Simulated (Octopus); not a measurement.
**SVWN5 (scalar, in the pseudopotentials, sg15 potentials, pseudopotentials sg15, grid spacing 0.17 angstrom) run of PH3 (phosphine)**

What is the energy change on altering one bond length of PH3 (phosphine) at SVWN5 (scalar, in the pseudopotentials, sg15 potentials, pseudopotentials sg15, grid spacing 0.17 angstrom)? 

The results are computed with Octopus 16.4.

15 further runs of the same task are left out: 11 that didn't finish, 4 set aside as unsound or not needed.

**1. The molecule**

PH3: 4 atoms, total charge 0, spin state singlet. SMILES: `P`. Geometry: relaxed at PBE0-D4/def2-TZVP.

Bond lengths: P1–H2 1.420 Å, P1–H3 1.420 Å, P1–H4 1.420 Å. Angles: H2–P1–H3 93.1°, H2–P1–H4 93.1°, H3–P1–H4 93.1°.

**2. Energy and gradient at SVWN5 (scalar, in the pseudopotentials, sg15 potentials, pseudopotentials sg15, grid spacing 0.17 angstrom)**

geometry.xyz reads:

```xyz
4

P      0.345975    -0.326500    -0.332825
H      0.630875    -0.034000     1.026975
H     -1.005525    -0.663000    -0.057225
H      0.028675     1.023500    -0.636925
```

Launch:

```sh
OMP_NUM_THREADS=1 octopus > gs.log
```

The program printed:

```text
Version                : 16.4
************************** Calculation Mode **************************
Input: [CalculationMode = gs]
Input: [SpinComponents = unpolarized]
******************************* Space ********************************
Octopus will run in 3 dimension(s).
Octopus will treat the system as periodic in 0 dimension(s).
Input: [AllElectronType = no]
Input: [PseudopotentialSet = sg15]
Reading Coordinates from geometry.xyz
****************************** Species *******************************
  Species 'P'
    type             : pseudopotential
    file format      : UPF2
    valence charge   : 5.0
    atomic number    :  15
    form on file     : kleinman-bylander
    lmax             : 1
    llocal           : -1
    projectors per l : 2
    total projectors : 4
    application form : kleinman-bylander
    orbitals         :  0
    bound orbitals   :  0
  Species 'H'
    type             : pseudopotential
    file format      : UPF2
    valence charge   : 1.0
    atomic number    :   1
    form on file     : kleinman-bylander
    lmax             : 0
    llocal           : -1
    projectors per l : 2
    total projectors : 2
    application form : kleinman-bylander
    orbitals         :  0
    bound orbitals   :  0
Refinement of some symmetry elements was terminated before convergence was reached.
Some symmetry elements may remain unidentified.
***************************** Symmetries *****************************
Symmetry elements :
Symmetry group    : C1
Input: [CurvMethod = curv_affine]
Input: [DerivativesStencil = stencil_star]
Input: [SmearingFunction = semiconducting]
Input: [SymmetrizeDensity = no]
******************************* States *******************************
Total electronic charge  =        8.000
Number of states         =        4
States block-size        =        4
************************** Parallelization ***************************
Info: Octopus will run in *serial*
******************************** Grid ********************************
Simulation Box:
  Type = minimum
  Radius  [A] =   5.000
Main mesh:
  Spacing [A] = ( 0.170, 0.170, 0.170)    volume/point [A^3] =      0.00491
  # inner mesh =     162426
  # total mesh =     217408
  Grid Cutoff [eV] =  1301.142306    Grid Cutoff [Ry] =    95.632204
Input: [StatesPack = yes]
** Warning:
**   The XCFunctional that you selected does not match the one used
**   to generate the pseudopotentials.
Input: [StatesOrthogonalization = cholesky_serial]
**************************** Theory Level ****************************
Input: [TheoryLevel = kohn_sham]
Exchange-correlation:
  Exchange
    Slater exchange (LDA)
  Correlation
    Vosko, Wilk & Nusair (VWN5) (LDA)
****************************** Hartree *******************************
Input: [DressedOrbitals = no]
The chosen Poisson solver is 'interpolating scaling functions'
Input: [FilterPotentials = filter_TS]
Info: Pseudopotential for P
  Radii for localized parts:
    local part     =  1.2 A
    non-local part =  1.5 A
    orbitals       =  0.0 A
Info: Pseudopotential for H
  Radii for localized parts:
    local part     =  1.0 A
    non-local part =  0.9 A
    orbitals       =  0.0 A
Input: [RelativisticCorrection = non_relativistic]
Input: [DFTULevel = dft_u_none]
Input: [MagneticConstrain = 0]
****************** Approximate memory requirements *******************
Mesh
  global  :       1.7 MiB
  local   :       6.6 MiB
  total   :       8.3 MiB
States
  real    :       6.6 MiB (par_kpoints + par_states + par_domains)
  complex :      13.3 MiB (par_kpoints + par_states + par_domains)
Info: Generating external potential
      done.
Input: [InteractionTiming = timing_exact]
Info: Octopus initialization completed.
Info: Starting calculation mode.
Info: Allocating ground state wave-functions
      Block       1 contains       4 states:       1 -       4
Info: Ground-state allocation done.
Info: Could not find 'restart/gs' directory for restart.
Info: No restart information will be read.
** Warning:
**   Unable to read wavefunctions.
**   Starting from scratch!
**************************** Eigensolver *****************************
Input: [Eigensolver = cg]
Input: [Preconditioner = pre_filter]
Input: [PreconditionerFilterFactor = 0.5000]
Input: [SubspaceDiagonalization = standard]
Input: [MixField = potential] (what to mix during SCF cycles)
Input: [MixingScheme = broyden]
Info: Mixing uses    4 steps and restarts after   20 steps.
Input: [LCAOStart = lcao_states]
Input: [LCAOScaleFactor = 1.000]
Input: [LCAOMaximumOrbitalRadius = 10.58 A]
** Warning:
**   The are no atomic orbitals available, cannot do LCAO.
Info: Unnormalized total charge =      8.037783
Info: Renormalized total charge =      8.000000
Info: Setting up Hamiltonian.
Orthogonalizing wavefunctions.
Info: Ground-state restart information will be written to 'restart/gs'.
Info: SCF using real wavefunctions.
Info: Starting SCF iteration.
*********************** SCF CYCLE ITER #    1 ************************
 etot  =  5.59644013E+02 abs_ev   =  6.47E+03 rel_ev   =  1.35E+01
 ediff =        2.06E+01 abs_dens =  1.40E+01 rel_dens =  1.75E+00
Converged eigenvectors: 0
#  State  Eigenvalue [eV]  Occupation    Error
      1        6.306690    2.000000   ( 2.1E+00)
      2       74.832760    2.000000   ( 3.8E+00)
      3       78.725134    2.000000   ( 4.1E+00)
      4       79.603216    2.000000   ( 4.1E+00)
                                                                     ^
*********************** SCF CYCLE ITER #    2 ************************
 etot  = -2.82853201E+02 abs_ev   =  6.42E+02 rel_ev   =  3.94E+00
 ediff =        3.10E+01 abs_dens =  1.30E+01 rel_dens =  1.63E+00
Converged eigenvectors: 0
#  State  Eigenvalue [eV]  Occupation    Error
      1      -33.288899    2.000000   ( 2.6E-01)
      2      -21.897566    2.000000   ( 7.7E-01)
      3      -19.425285    2.000000   ( 7.6E-01)
      4       -6.751564    2.000000   ( 9.7E-01)
                                                                     ^
[eigenvalue tables of the cycles between left out]
*********************** SCF CYCLE ITER #    3 ************************
 etot  = -3.66706962E+02 abs_ev   =  2.26E+01 rel_ev   =  1.22E-01
 ediff =        3.08E+00 abs_dens =  3.70E+00 rel_dens =  4.63E-01
*********************** SCF CYCLE ITER #    4 ************************
 etot  = -3.32184755E+02 abs_ev   =  2.35E+01 rel_ev   =  1.45E-01
 ediff =        1.27E+00 abs_dens =  7.32E-01 rel_dens =  9.15E-02
*********************** SCF CYCLE ITER #    5 ************************
 etot  = -2.99720392E+02 abs_ev   =  2.45E+01 rel_ev   =  1.78E-01
 ediff =        1.19E+00 abs_dens =  4.18E-01 rel_dens =  5.23E-02
*********************** SCF CYCLE ITER #    6 ************************
 etot  = -2.51406968E+02 abs_ev   =  3.57E+01 rel_ev   =  3.51E-01
 ediff =        1.78E+00 abs_dens =  6.67E-01 rel_dens =  8.34E-02
*********************** SCF CYCLE ITER #    7 ************************
 etot  = -2.18617926E+02 abs_ev   =  2.29E+01 rel_ev   =  2.90E-01
 ediff =        1.20E+00 abs_dens =  5.28E-01 rel_dens =  6.60E-02
*********************** SCF CYCLE ITER #    8 ************************
 etot  = -2.25764404E+02 abs_ev   =  5.18E+00 rel_ev   =  6.17E-02
 ediff =        2.63E-01 abs_dens =  1.31E-01 rel_dens =  1.64E-02
*********************** SCF CYCLE ITER #    9 ************************
 etot  = -2.25737535E+02 abs_ev   =  1.70E-01 rel_ev   =  2.03E-03
 ediff =        9.87E-04 abs_dens =  4.23E-02 rel_dens =  5.29E-03
*********************** SCF CYCLE ITER #   10 ************************
 etot  = -2.26572491E+02 abs_ev   =  1.03E-01 rel_ev   =  1.23E-03
 ediff =        3.07E-02 abs_dens =  7.90E-02 rel_dens =  9.87E-03
*********************** SCF CYCLE ITER #   11 ************************
 etot  = -2.25629011E+02 abs_ev   =  6.56E-01 rel_ev   =  7.88E-03
 ediff =        3.47E-02 abs_dens =  2.83E-02 rel_dens =  3.54E-03
*********************** SCF CYCLE ITER #   12 ************************
 etot  = -2.25600900E+02 abs_ev   =  8.72E-03 rel_ev   =  1.05E-04
 ediff =        1.03E-03 abs_dens =  1.43E-02 rel_dens =  1.79E-03
*********************** SCF CYCLE ITER #   13 ************************
 etot  = -2.25529827E+02 abs_ev   =  3.93E-02 rel_ev   =  4.72E-04
 ediff =        2.61E-03 abs_dens =  6.14E-03 rel_dens =  7.67E-04
*********************** SCF CYCLE ITER #   14 ************************
 etot  = -2.25524011E+02 abs_ev   =  1.83E-02 rel_ev   =  2.20E-04
 ediff =        2.14E-04 abs_dens =  1.87E-03 rel_dens =  2.33E-04
*********************** SCF CYCLE ITER #   15 ************************
 etot  = -2.25523949E+02 abs_ev   =  1.80E-03 rel_ev   =  2.17E-05
 ediff =        2.25E-06 abs_dens =  1.47E-03 rel_dens =  1.84E-04
*********************** SCF CYCLE ITER #   16 ************************
 etot  = -2.25523848E+02 abs_ev   =  1.60E-03 rel_ev   =  1.92E-05
 ediff =        3.73E-06 abs_dens =  6.50E-04 rel_dens =  8.12E-05
*********************** SCF CYCLE ITER #   17 ************************
 etot  = -2.25525397E+02 abs_ev   =  8.15E-04 rel_ev   =  9.79E-06
 ediff =        5.69E-05 abs_dens =  3.14E-04 rel_dens =  3.92E-05
*********************** SCF CYCLE ITER #   18 ************************
 etot  = -2.25525654E+02 abs_ev   =  2.07E-04 rel_ev   =  2.49E-06
 ediff =        9.44E-06 abs_dens =  1.27E-04 rel_dens =  1.59E-05
*********************** SCF CYCLE ITER #   19 ************************
 etot  = -2.25525690E+02 abs_ev   =  6.77E-05 rel_ev   =  8.13E-07
 ediff =        1.33E-06 abs_dens =  4.71E-05 rel_dens =  5.88E-06
*********************** SCF CYCLE ITER #   20 ************************
 etot  = -2.25525719E+02 abs_ev   =  1.59E-05 rel_ev   =  1.91E-07
 ediff =        1.05E-06 abs_dens =  1.97E-05 rel_dens =  2.46E-06
*********************** SCF CYCLE ITER #   21 ************************
 etot  = -2.25525672E+02 abs_ev   =  2.08E-05 rel_ev   =  2.50E-07
 ediff =        1.72E-06 abs_dens =  9.60E-06 rel_dens =  1.20E-06
*********************** SCF CYCLE ITER #   22 ************************
 etot  = -2.25525692E+02 abs_ev   =  1.10E-05 rel_ev   =  1.33E-07
 ediff =        7.29E-07 abs_dens =  8.71E-07 rel_dens =  1.09E-07
Converged eigenvectors: 1
#  State  Eigenvalue [eV]  Occupation    Error
      1      -16.043521    2.000000   ( 4.4E-08)
      2       -9.416830    2.000000   ( 6.7E-07)
      3       -9.416007    2.000000   ( 9.8E-08)
      4       -6.764139    2.000000   ( 1.1E-07)
                                                                     ^
*********************** SCF CYCLE ITER #   23 ************************
 etot  = -2.25525708E+02 abs_ev   =  1.18E-05 rel_ev   =  1.42E-07
 ediff =        5.89E-07 abs_dens =  5.36E-07 rel_dens =  6.71E-08
Converged eigenvectors: 1
#  State  Eigenvalue [eV]  Occupation    Error
      1      -16.043523    2.000000   ( 9.4E-08)
      2       -9.416831    2.000000   ( 2.9E-07)
      3       -9.416008    2.000000   ( 9.7E-08)
      4       -6.764140    2.000000   ( 9.6E-08)
                                                                     ^
Info: SCF converged in   23 iterations
** Warning:
**   Some of the states are not fully converged!
Info: Number of matrix-vector products:       1111
Octopus emitted 4 warnings.
```

Wall time 20 s (1 thread of Intel Xeon Platinum 8259CL at 2.50GHz (Skylake/Cascade Lake), shared host); peak memory 0.14 GiB.

(Part 1 of 2 ends here.)
